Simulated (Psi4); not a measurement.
**MgCl2 (SMILES [Cl][Mg][Cl]) at PBE/pcseg-0 (sweep point 1)**

What is the energy change on altering one bond length of MgCl2 at PBE/pcseg-0 (sweep point 1)? 

Program for the calculation: Psi4 1.11.

2 further runs of the same task are left out: 2 that didn't finish.

## 1. The structure to begin with

MgCl2 has 3 atoms, charge 0, and is taken as a singlet. As SMILES, `[Cl][Mg][Cl]`. Geometry: relaxed at PBE0-D4/def2-TZVP.

Bond lengths: Cl1–Mg2 2.169 Å, Mg2–Cl3 2.169 Å. Angles: Cl1–Mg2–Cl3 179.9°.

## 2. The energy at PBE/pcseg-0 (sweep point 1)

Contents of run.py:

```python
import psi4

psi4.set_memory('1600 MB')
psi4.set_num_threads(1)
psi4.core.set_output_file('run.log', False)

molecule = psi4.geometry("""
0 1
Cl     0.464200     2.042800     0.469200
Mg    -0.005100    -0.021200    -0.004700
Cl    -0.470100    -2.086400    -0.477600
symmetry c1
""")

psi4.set_options(dict(puream=True, scf_type='pk', dft_radial_points=99, dft_spherical_points=590))

energy_value, wavefunction = psi4.energy("pbe/pcseg-0", molecule=molecule, return_wfn=True)
print('E =', round(energy_value, 9))
```

Command:

```
$ python run.py
```

run.log:

```text
[...]
  Running in c1 symmetry.
[...]
  Nuclear repulsion =  134.789972260896889
[...]
  Multiplicity = 1
[...]
  Nalpha       = 23
  Nbeta        = 23
[...]
    Number of basis functions: 36
[...]
   @RKS iter   1: -1118.65555195793922   -3.03141e-01   1.32875e-02 DIIS/ADIIS
[...]
   @RKS iter   7: -1118.79581439746221   -1.00431e-09   3.17769e-08 DIIS
[...]
    Orbital Energies [Eh]
    ---------------------
    Doubly Occupied:
       1A   -100.585022     2A   -100.584996     3A    -46.332740
       4A     -9.025180     5A     -9.025179     6A     -6.973955
       7A     -6.973930     8A     -6.967345     9A     -6.967345
      10A     -6.967326    11A     -6.967326    12A     -2.991582
      13A     -1.833657    14A     -1.833657    15A     -1.831410
      16A     -0.701815    17A     -0.698141    18A     -0.324677
      19A     -0.301084    20A     -0.271593    21A     -0.271593
      22A     -0.262874    23A     -0.262874
[...]
  @RKS Final Energy: -1118.79581439746221
   => Energetics <=
    Nuclear Repulsion Energy =            134.7899722608968887
    One-Electron Energy =               -1817.9823361616895454
    Two-Electron Energy =                 636.8602560956378511
    DFT Exchange-Correlation Energy =     -72.4637065923072328
    Empirical Dispersion Energy =           0.0000000000000000
    VV10 Nonlocal Energy =                  0.0000000000000000
    Total Energy =                      -1118.7958143974622089
[...]
 Multipole Moments:
 ------------------------------------------------------------------------------------
     Multipole            Electronic (a.u.)      Nuclear  (a.u.)        Total (a.u.)
 ------------------------------------------------------------------------------------
 L = 1.  Multiply by 2.5417464519 to convert [e a0] to [Debye]
 Dipole X            :         -0.0036903           -0.0010543           -0.0047446
 Dipole Y            :          0.0010202            0.0002905            0.0013107
 Dipole Z            :          0.0000000            0.0000000            0.0000000
 Magnitude           :                                                    0.0049223
[...]
```

Standard output:

```text
E = -1118.795814397
```

Run time: 2.8 s. Hardware: 1 thread of Intel Xeon Platinum 8559C (Emerald Rapids), shared host; peak memory 0.32 GiB.

## 3. The distorted shape at the same level

Contents of calc.py:

```python
import psi4

psi4.set_memory(1600000000)
psi4.set_num_threads(1)
psi4.core.set_output_file('cl2mg.out', False)

molecule = psi4.geometry("""
0 1
Cl     0.698845     3.074777     0.706145
Mg    -0.005100    -0.021200    -0.004700
Cl    -0.470100    -2.086400    -0.477600
symmetry c1
""")

options = {'basis': 'pcseg-0', 'reference': 'rks', 'puream': True, 'scf_type': 'pk', 'dft_radial_points': 99, 'dft_spherical_points': 590}
psi4.set_options(options)

energy_value, wavefunction = psi4.energy('pbe', return_wfn=True)
print(f'total energy {energy_value:.8f} hartree = {energy_value * 27.211386:.5f} eV')
```

Command:

```
$ python calc.py
```

cl2mg.out:

```text
[...]
  Running in c1 symmetry.
[...]
  Nuclear repulsion =  111.150259576523581
[...]
  Multiplicity = 1
[...]
  Nalpha       = 23
  Nbeta        = 23
[...]
    Number of basis functions: 36
[...]
   @RKS iter   1: -1118.51367389620805   -3.38818e-01   1.47157e-02 ADIIS/DIIS
[...]
   @RKS iter  10: -1118.72311347920231   -1.32945e-08   1.23798e-07 DIIS
[...]
    Orbital Energies [Eh]
    ---------------------
    Doubly Occupied:
       1A   -100.608650     2A   -100.539487     3A    -46.389362
       4A     -9.048859     5A     -8.975226     6A     -6.998031
       7A     -6.990817     8A     -6.990817     9A     -6.927672
      10A     -6.916644    11A     -6.916644    12A     -3.036690
      13A     -1.879331    14A     -1.879331    15A     -1.876325
      16A     -0.722318    17A     -0.625850    18A     -0.337994
      19A     -0.287978    20A     -0.287978    21A     -0.245176
      22A     -0.202678    23A     -0.202678
[...]
  @RKS Final Energy: -1118.72311347920231
   => Energetics <=
    Nuclear Repulsion Energy =            111.1502595765235810
    One-Electron Energy =               -1770.7573957637760032
    Two-Electron Energy =                 613.2529138087054434
    DFT Exchange-Correlation Energy =     -72.3688911006553752
    Empirical Dispersion Energy =           0.0000000000000000
    VV10 Nonlocal Energy =                  0.0000000000000000
    Total Energy =                      -1118.7231134792023113
[...]
 Multipole Moments:
 ------------------------------------------------------------------------------------
     Multipole            Electronic (a.u.)      Nuclear  (a.u.)        Total (a.u.)
 ------------------------------------------------------------------------------------
 L = 1.  Multiply by 2.5417464519 to convert [e a0] to [Debye]
 Dipole X            :         -0.2343372           -0.0702992           -0.3046364
 Dipole Y            :         -0.8333656           -0.2495293           -1.0828949
 Dipole Z            :         -0.0000000            0.0000000           -0.0000000
 Magnitude           :                                                    1.1249288
[...]
```

The script printed:

```text
total energy -1118.72311348 hartree = -30442.00647 eV
```

Wall time 3.3 s (1 thread of Intel Xeon Platinum 8559C (Emerald Rapids), shared host); peak memory 0.31 GiB.

## 4. Outcome

At PBE/pcseg-0 (sweep point 1):

```
                                                           quantity           value
                                          first shape: total energy  -1118.79581 Eh
                                         first shape: dipole moment          0.01 D
                                           first shape: HOMO energy        -7.15 eV
                                           first shape: LUMO energy        -2.54 eV
                                         first shape: HOMO–LUMO gap         4.61 eV
                                      distorted shape: total energy  -1118.72311 Eh
                                     distorted shape: dipole moment          2.86 D
                                       distorted shape: HOMO energy        -5.52 eV
                                       distorted shape: LUMO energy        -4.34 eV
                                     distorted shape: HOMO–LUMO gap         1.17 eV
energy change with the Cl1–Mg2 bond stretched from 2.169 to 3.254 Å        1.978 eV
```

**Reading.** With the Cl1–Mg2 bond stretched from 2.169 to 3.254 Å the energy rises by 1.98 eV (46 kcal/mol). The first shape isn't relaxed at this level, so the change isn't measured from a minimum.
